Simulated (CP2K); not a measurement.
# BSiH5 (boranylsilane): AM1

What is the energy change on altering one bond length of BSiH5 (boranylsilane) at AM1? 

The results are computed with CP2K 2026.2.

3 further runs of the same task are left out: 1 that didn't finish, 2 set aside as unsound or not needed.

## Step 1: The system as given

BSiH5: 7 atoms, total charge 0, spin state singlet. SMILES: `B[SiH3]`. The shape is that of a PBE0-D4/def2-TZVP optimisation.

Bond lengths: B1–Si2 2.010 Å, B1–H3 1.196 Å, B1–H4 1.195 Å, Si2–H5 1.492 Å, Si2–H6 1.492 Å, Si2–H7 1.487 Å. Angles: B1–Si2–H5 108.8°, B1–Si2–H6 108.8°, B1–Si2–H7 115.1°, Si2–B1–H3 118.9°, Si2–B1–H4 123.6°, H5–Si2–H6 107.3°, H5–Si2–H7 108.3°, H6–Si2–H7 108.3°, H3–B1–H4 117.5°.

## Step 2: A single-point energy at AM1

The input, mol.inp:

```
&GLOBAL
  PROJECT_NAME mol
  RUN_TYPE ENERGY
  PRINT_LEVEL MEDIUM
&END GLOBAL

&FORCE_EVAL
  METHOD Quickstep
  &DFT
    CHARGE 0
    MULTIPLICITY 1
    &QS
      METHOD AM1
      EPS_DEFAULT 1.0E-10
      &SE
        &COULOMB
          CUTOFF [angstrom] 50
          RC_RANGE [angstrom] 0
        &END COULOMB
        &EXCHANGE
          CUTOFF [angstrom] 50
          RC_RANGE [angstrom] 0
        &END EXCHANGE
      &END SE
    &END QS
    &POISSON
      PERIODIC NONE
      POISSON_SOLVER ANALYTIC
    &END POISSON
    &SCF
      SCF_GUESS ATOMIC
      EPS_SCF 1.0E-06
      MAX_SCF 150
      ADDED_MOS 8
      &DIAGONALIZATION
        ALGORITHM STANDARD
      &END DIAGONALIZATION
      &MIXING
        METHOD DIRECT_P_MIXING
        ALPHA 0.4
      &END MIXING
    &END SCF
    &PRINT
      &MOMENTS
        PERIODIC F
        REFERENCE COM
        MAX_MOMENT 1
      &END MOMENTS
      &MO ON
        ENERGIES T
        OCCUPATION_NUMBERS T
        NDIGITS 6
        &EACH
          QS_SCF 0
        &END EACH
        ADD_LAST NUMERIC
      &END MO
      &HIRSHFELD OFF
      &END HIRSHFELD
    &END PRINT
  &END DFT
  &SUBSYS
    &CELL
      ABC [angstrom] 14.6 15.4 14.4
      PERIODIC NONE
    &END CELL
    &COORD
      B     -0.043200    -1.189000     0.204300
      Si     0.089100     0.785300    -0.148500
      H     -1.126000    -1.690600     0.290100
      H      0.906400    -1.902500     0.335400
      H     -0.616000     1.093400    -1.427200
      H     -0.623600     1.516700     0.939600
      H      1.474500     1.318800    -0.239500
    &END COORD
    &TOPOLOGY
      &CENTER_COORDINATES
      &END CENTER_COORDINATES
    &END TOPOLOGY
  &END SUBSYS
&END FORCE_EVAL
```

Command:

```sh
$ OMP_NUM_THREADS=1 cp2k.psmp mol.inp > mol.out
```

What it wrote:

```text
CP2K| version string:                                       CP2K version 2026.2
[...]
 GLOBAL| Method name                                                        CP2K
[...]
 GLOBAL| Run type                                                         ENERGY
[...]
 *** WARNING in qs_environment.F:2210 :: More added MOs requested than     ***
 *** available. The full set of unoccupied MOs will be used. Use           ***
 *** 'ADDED_MOS -1' to always use all available MOs and to get rid of this ***
[...]
                             - Atoms:                                          7
[...]
                             - Spherical basis functions:                     13
[...]
 Number of electrons:                                                         12
[...]
     1 P_Mix/Diag. 0.40E+00    0.0     0.79593572        -5.3134228329 -5.31E+00
[...]
    17 DIIS/Diag.  0.18E-06    0.0     0.00000024        -8.0906698840 -1.36E-12
  *** SCF run converged in    17 steps ***
  Core-core repulsion energy [eV]:                            343.22992339792063
  Core Hamiltonian energy [eV]:                              -292.23303286236916
  Two-electron integral energy [eV]:                         -542.31042881272867
  Electronic energy [eV]:                                    -563.38824726873349
  Total energy [eV]:                                         -220.15832387081281
  Atomic reference energy [eV]:                               221.58266726552890
  Heat of formation [kcal/mol]:                                32.84614158529374
[...]
 SE_DIPOLE| Moment [Debye]          0.01811165       0.16585898      -0.02972659
 SE_DIPOLE| Derivative [a.u.]       0.00000000       0.00000000       0.00000000
 ENERGY| Total FORCE_EVAL ( QS ) energy [hartree]             -8.090669884022381
[...]
```

Wall time 0.22 s (1 thread of Arm Neoverse V2, shared host).

## Step 3: The distorted shape

The input, run.inp:

```
&GLOBAL
   PROJECT_NAME run
   RUN_TYPE ENERGY
   PRINT_LEVEL MEDIUM
&END GLOBAL

&FORCE_EVAL
   METHOD QS
   &DFT
      &QS
         METHOD AM1
         EPS_DEFAULT 1.0E-10
         &SE
            &COULOMB
               CUTOFF [angstrom] 50
               RC_RANGE [angstrom] 0
            &END COULOMB
            &EXCHANGE
               CUTOFF [angstrom] 50
               RC_RANGE [angstrom] 0
            &END EXCHANGE
         &END SE
      &END QS
      &POISSON
         PERIODIC NONE
         POISSON_SOLVER ANALYTIC
      &END POISSON
      &SCF
         SCF_GUESS ATOMIC
         EPS_SCF 1.0E-06
         MAX_SCF 150
         ADDED_MOS 8
         &DIAGONALIZATION
            ALGORITHM STANDARD
         &END DIAGONALIZATION
         &MIXING
            METHOD DIRECT_P_MIXING
            ALPHA 0.4
         &END MIXING
      &END SCF
      # extra output
      &PRINT
         &MOMENTS
            PERIODIC F
            REFERENCE COM
            MAX_MOMENT 1
         &END MOMENTS
         &MO ON
            ENERGIES T
            OCCUPATION_NUMBERS T
            NDIGITS 6
            &EACH
               QS_SCF 0
            &END EACH
            ADD_LAST NUMERIC
         &END MO
         &HIRSHFELD OFF
         &END HIRSHFELD
      &END PRINT
   &END DFT
   # atoms, cell and kinds
   &SUBSYS
      &CELL
         ABC 14.8 15.4 14.4
         PERIODIC NONE
      &END CELL
      &COORD
         B     -0.251045    -1.269038     0.217952
         Si    -0.118745     0.705262    -0.134848
         H     -1.333845    -1.770638     0.303752
         H      0.698555    -1.982538     0.349052
         H     -0.823845     1.013362    -1.413548
         H     -0.831445     1.436662     0.953252
         H      1.474500     1.318800    -0.239500
      &END COORD
      &TOPOLOGY
         &CENTER_COORDINATES
         &END CENTER_COORDINATES
      &END TOPOLOGY
   &END SUBSYS
&END FORCE_EVAL
```

Command:

```sh
$ OMP_NUM_THREADS=1 cp2k.psmp run.inp > run.out
```

What it wrote:

```text
CP2K| version string:                                       CP2K version 2026.2
[...]
 GLOBAL| Method name                                                        CP2K
[...]
 GLOBAL| Run type                                                         ENERGY
[...]
 *** WARNING in qs_environment.F:2210 :: More added MOs requested than     ***
 *** available. The full set of unoccupied MOs will be used. Use           ***
 *** 'ADDED_MOS -1' to always use all available MOs and to get rid of this ***
[...]
                             - Atoms:                                          7
[...]
                             - Spherical basis functions:                     13
[...]
 Number of electrons:                                                         12
[...]
     1 P_Mix/Diag. 0.40E+00    0.0     0.81651154        -5.3425419795 -5.34E+00
[...]
    17 DIIS/Diag.  0.16E-06    0.0     0.00000021        -8.0752460231 -1.14E-12
  *** SCF run converged in    17 steps ***
  Core-core repulsion energy [eV]:                            338.49156682447006
  Core Hamiltonian energy [eV]:                              -292.62488871236786
  Two-electron integral energy [eV]:                         -531.21059476339360
  Electronic energy [eV]:                                    -558.23018609406461
  Total energy [eV]:                                         -219.73861926959458
  Atomic reference energy [eV]:                               221.58266726552890
  Heat of formation [kcal/mol]:                                42.52476038379002
[...]
 SE_DIPOLE| Moment [Debye]         -0.02026418       0.14859181      -0.02675390
 SE_DIPOLE| Derivative [a.u.]       0.00000000       0.00000000       0.00000000
 ENERGY| Total FORCE_EVAL ( QS ) energy [hartree]             -8.075246023059238
[...]
```

Run time: 0.22 s. Hardware: 1 thread of Arm Neoverse V2, shared host.

## Step 4: What came out

Level: AM1.

| quantity | value |
| --- | --- |
| first shape: total energy | -8.09067 Eh |
| first shape: dipole moment | 0.17 D |
| first shape: HOMO energy | -10.55 eV |
| first shape: LUMO energy | 0.66 eV |
| first shape: HOMO–LUMO gap | 11.21 eV |
| first shape: heat of formation | 32.8 kcal/mol |
| distorted shape: total energy | -8.07525 Eh |
| distorted shape: dipole moment | 0.15 D |
| distorted shape: HOMO energy | -10.55 eV |
| distorted shape: LUMO energy | 0.67 eV |
| distorted shape: HOMO–LUMO gap | 11.22 eV |
| distorted shape: heat of formation | 42.5 kcal/mol |
| energy change with the Si2–H7 bond stretched from 1.487 to 1.711 Å | 0.420 eV |

With the Si2–H7 bond stretched from 1.487 to 1.711 Å the energy rises by 0.42 eV (40.5 kJ/mol). The first shape isn't relaxed at this level, so the change isn't measured from a minimum.
